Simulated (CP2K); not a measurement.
# BH2ClO (SMILES OBCl): AM1

Aim: the vertical singlet–triplet gap of BH2ClO at AM1, from 2 runs. 

Program for the calculation: CP2K 2026.2.

5 further runs of the same task are left out: 2 that didn't finish, 3 set aside as unsound or not needed.

### Step 1. The system as given

BH2ClO has 5 atoms, charge 0, and is taken as a singlet. SMILES: `OBCl`. The shape is that of a PBE0-D4/def2-TZVP optimisation. This is one conformer, not always the lowest.

Bond lengths: O1–B2 1.340 Å, B2–Cl3 1.766 Å, O1–H4 0.963 Å, B2–H5 1.189 Å. Angles: O1–B2–Cl3 121.0°, O1–B2–H5 119.8°, Cl3–B2–H5 119.2°, B2–O1–H4 113.9°.

### Step 2. The energy at AM1

Input file run.inp:

```
&GLOBAL
 PROJECT_NAME run
 RUN_TYPE ENERGY
 PRINT_LEVEL MEDIUM
&END GLOBAL

&FORCE_EVAL
 METHOD QUICKSTEP
 &DFT
  CHARGE 0
  MULTIPLICITY 1
  &QS
   METHOD AM1
   EPS_DEFAULT 1.0E-10
   &SE
    &COULOMB
     CUTOFF [angstrom] 50
     RC_RANGE [angstrom] 0
    &END COULOMB
    &EXCHANGE
     CUTOFF [angstrom] 50
     RC_RANGE [angstrom] 0
    &END EXCHANGE
   &END SE
  &END QS
  &POISSON
   PERIODIC NONE
   POISSON_SOLVER ANALYTIC
  &END POISSON
  &SCF
   SCF_GUESS ATOMIC
   EPS_SCF 1.0E-07
   MAX_SCF 30
   &OT ON
    MINIMIZER DIIS
    PRECONDITIONER FULL_ALL
   &END OT
   &OUTER_SCF
    EPS_SCF 1.0E-07
    MAX_SCF 10
   &END OUTER_SCF
  &END SCF
  &PRINT
   &MOMENTS
    PERIODIC F
    REFERENCE COM
    MAX_MOMENT 1
   &END MOMENTS
   &MO_CUBES
    NLUMO 3
    NHOMO -1
    WRITE_CUBE F
   &END MO_CUBES
   &HIRSHFELD OFF
   &END HIRSHFELD
  &END PRINT
 &END DFT
 &SUBSYS
  &CELL
   ABC [angstrom] 18.7 18.3 17
   PERIODIC NONE
  &END CELL
  &COORD
   UNIT bohr
   O     -1.6314006    -1.1689846    -0.0054802
   B      0.7162062    -0.2592704     0.2605932
   Cl     1.4902380     2.8270303    -0.7470087
   H     -2.7924483     0.0022677    -0.7742208
   H      2.3117020    -1.5403158     1.1878818
  &END COORD
  &TOPOLOGY
   &CENTER_COORDINATES
   &END CENTER_COORDINATES
  &END TOPOLOGY
 &END SUBSYS
&END FORCE_EVAL
```

Command:

```console
OMP_NUM_THREADS=1 cp2k.psmp run.inp > run.out
```

Standard output, shortened:

```text
CP2K| version string:                                       CP2K version 2026.2
[...]
 GLOBAL| Method name                                                        CP2K
[...]
 GLOBAL| Run type                                                         ENERGY
[...]
                             - Atoms:                                          5
[...]
                             - Spherical basis functions:                     14
[...]
 Number of electrons:                                                         18
[...]
     1 OT DIIS     0.15E+00    0.0     0.41811949       -26.3673784780 -2.64E+01
[...]
     3 OT DIIS     0.15E+00    0.0     0.00000009       -29.1760378335 -4.13E-12
  *** SCF run converged in     3 steps ***
  Core-core repulsion energy [eV]:                            740.15432981987135
  Core Hamiltonian energy [eV]:                             -1301.59298628028750
  Two-electron integral energy [eV]:                         -464.96341688333126
  Electronic energy [eV]:                                   -1534.07469472195294
  Total energy [eV]:                                         -793.92036490208170
  Atomic reference energy [eV]:                               789.05113900126594
  Heat of formation [kcal/mol]:                              -112.28702568656246
[...]
 SE_DIPOLE| Moment [Debye]          0.88442769       0.49890229       0.03870263
 SE_DIPOLE| Derivative [a.u.]       0.00000000       0.00000000       0.00000000
 *** WARNING in qs_scf_post_se.F:140 :: Printing of MO cube files not ***
 *** implemented for Semi-Empirical method.                           ***
 ENERGY| Total FORCE_EVAL ( QS ) energy [hartree]            -29.176037833547923
[...]
```

It took 0.4 s on 1 thread of Arm Neoverse V2, shared host.

### Step 3. The triplet at the same level

Input file gas.inp:

```
&GLOBAL
    PROJECT_NAME gas
    RUN_TYPE ENERGY
    PRINT_LEVEL MEDIUM
&END GLOBAL

&FORCE_EVAL
    METHOD QS
    &DFT
        MULTIPLICITY 3
        UNRESTRICTED_KOHN_SHAM T
        &QS
            METHOD AM1
            EPS_DEFAULT 1.0E-10
            &SE
                &COULOMB
                    CUTOFF [angstrom] 50
                    RC_RANGE [angstrom] 0
                &END COULOMB
                &EXCHANGE
                    CUTOFF [angstrom] 50
                    RC_RANGE [angstrom] 0
                &END EXCHANGE
            &END SE
        &END QS
        &POISSON
            PERIODIC NONE
            POISSON_SOLVER ANALYTIC
        &END POISSON
        &SCF
            SCF_GUESS ATOMIC
            EPS_SCF 1.0E-07
            MAX_SCF 30
            &OT
                MINIMIZER DIIS
                PRECONDITIONER FULL_ALL
            &END OT
            &OUTER_SCF
                EPS_SCF 1.0E-07
                MAX_SCF 10
            &END OUTER_SCF
        &END SCF
        &PRINT
            &MOMENTS
                PERIODIC F
                REFERENCE COM
                MAX_MOMENT 1
            &END MOMENTS
            &MO_CUBES
                NLUMO 3
                NHOMO -1
                WRITE_CUBE F
            &END MO_CUBES
            &HIRSHFELD OFF
            &END HIRSHFELD
        &END PRINT
    &END DFT
    &SUBSYS
        &CELL
            ABC 18.7 18.3 17
            PERIODIC NONE
        &END CELL
        &COORD
            UNIT bohr
            O     -1.6314006    -1.1689846    -0.0054802
            B      0.7162062    -0.2592704     0.2605932
            Cl     1.4902380     2.8270303    -0.7470087
            H     -2.7924483     0.0022677    -0.7742208
            H      2.3117020    -1.5403158     1.1878818
        &END COORD
        &TOPOLOGY
            &CENTER_COORDINATES
            &END CENTER_COORDINATES
        &END TOPOLOGY
    &END SUBSYS
&END FORCE_EVAL
```

Command:

```console
OMP_NUM_THREADS=1 cp2k.psmp -i gas.inp > gas.out 2>&1
```

Standard output, shortened:

```text
CP2K| version string:                                       CP2K version 2026.2
[...]
 GLOBAL| Method name                                                        CP2K
[...]
 GLOBAL| Run type                                                         ENERGY
[...]
                             - Atoms:                                          5
[...]
                             - Spherical basis functions:                     14
[...]
 Number of electrons:                                                         10
[...]
     1 OT DIIS     0.15E+00    0.0     0.19765552       -26.3407888680 -2.63E+01
[...]
    21 OT DIIS     0.15E+00    0.0     0.00000006       -29.0007358146 -1.17E-11
  *** SCF run converged in    21 steps ***
  Core-core repulsion energy [eV]:                            740.15432981987135
  Core Hamiltonian energy [eV]:                             -1275.07418074507359
  Two-electron integral energy [eV]:                         -508.46060689674732
  Electronic energy [eV]:                                   -1529.30448419344702
  Total energy [eV]:                                         -789.15015437357567
  Atomic reference energy [eV]:                               789.05113900126594
  Heat of formation [kcal/mol]:                                -2.28334891015168
[...]
 SE_DIPOLE| Moment [Debye]          0.29853058      -2.32062286       0.99152434
 SE_DIPOLE| Derivative [a.u.]       0.00000000       0.00000000       0.00000000
 *** WARNING in qs_scf_post_se.F:140 :: Printing of MO cube files not ***
 *** implemented for Semi-Empirical method.                           ***
 ENERGY| Total FORCE_EVAL ( QS ) energy [hartree]            -29.000735814596887
[...]
```

It took 0.78 s on 1 thread of Arm Neoverse V2, shared host.

### Step 4. Outcome

At AM1:

```
                                        quantity            value
                           singlet: total energy     -29.17604 Eh
                          singlet: dipole moment           1.02 D
                      singlet: heat of formation  -112.3 kcal/mol
                           triplet: total energy     -29.00074 Eh
                          triplet: dipole moment           2.54 D
                      triplet: heat of formation    -2.3 kcal/mol
vertical energy of the triplet above the singlet         4.770 eV
```

What this shows: At this shape the triplet lies 4.77 eV (460 kJ/mol) above the singlet.
